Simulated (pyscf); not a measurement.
H₂C=CH–CH=CH₂ + NH₃ -> H₂C=CH–CH(CH₃)–NH₂, an addition across a multiple bond or ene-type step (singlet surface; H–N broken, C–H, C–N formed). PySCF, gas phase, ωB97X-D3(BJ)/def2-SVP geometries. Energies in kcal/mol from the separated reactants.

Small-basis levels: PySCF, no dispersion term, spherical d functions. AM1 to PM7: differences of heats of formation from MOPAC. Cost: rough CPU time at the saddle relative to B3LYP/6-31G*, from one job on a shared machine.

```
level                   barrier  reaction energy        cost
----------------------  -------  ---------------  ----------
HF/6-31G*                  75.4            -15.2         0.1
MP2/6-31G*                 60.8            -19.0         0.1
SVWN5/6-31G*               35.6            -30.0           1
BP86/6-31G*                51.9            -16.4           2
PBE/6-31G*                 49.5            -19.0           2
B3LYP/def2-SVP             56.6            -14.4           1
PM7                        47.1            -17.1           –
ωB97M-D3(BJ)/def2-TZVP     56.9            -15.0           –
```

Against the last row the barrier runs from -21.3 (SVWN5/6-31G*) to +18.5 kcal/mol (HF/6-31G*). ωB97M-D3(BJ)/def2-TZVP has limits of its own. One saddle was located; it need not be the lowest between these sides.
